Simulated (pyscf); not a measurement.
F–SiH₂–SiH₃ (SMILES F[SiH2][SiH3]) → F–SiH₃ (SMILES F[SiH3]) + SiH₂ (SMILES [SiH2]) [singlet], a 1,1-elimination (singlet surface; Si–Si, F–Si broken, F–Si formed). PySCF, gas phase, ωB97X-D3(BJ)/def2-SVP geometries. Correlated levels are frozen-core, on RHF or UHF. ΔMP2 is the change of the MP2 total energy from the triple- to the quadruple-zeta basis. Energies in eV from the reactant's lowest minimum found.

AM1 to PM7: differences of heats of formation from MOPAC. 

Q: Quick PM3 single points give ΔE‡ = 2.38 eV and ΔE = +2.83 eV. What does CCSD(T)/def2-TZVPP + ΔMP2(QZVPP) give, and how far is the quick result from it?

A: CCSD(T)/def2-TZVPP + ΔMP2(QZVPP) gives ΔE‡ = 2.37 eV and ΔE = +2.34 eV. PM3 lies 0.01 eV over it in the barrier and 0.49 eV over it in the reaction energy, so on this step it does not hold to within 0.13 eV. At PM3 this geometry lies under the separated products. That alone does not rule out a barrier, since a product adduct can lie lower still, as it does at ωB97X-D3(BJ). CCSD(T)/def2-TZVPP + ΔMP2(QZVPP) has limits of its own. On the product side the descent ends in an adduct with a F–Si contact, 0.39 eV under the separated species and 0.16 eV under the saddle at ωB97X-D3(BJ)/def2-TZVP. What is counted as broken (F–Si) persists as a longer contact in the product adduct; parting that adduct is a step of its own. This is the saddle that the search found; another between the same sides may lie lower. The CCSD(T) − MP2 part came from the unnamed code, without density fitting, on the same reference.
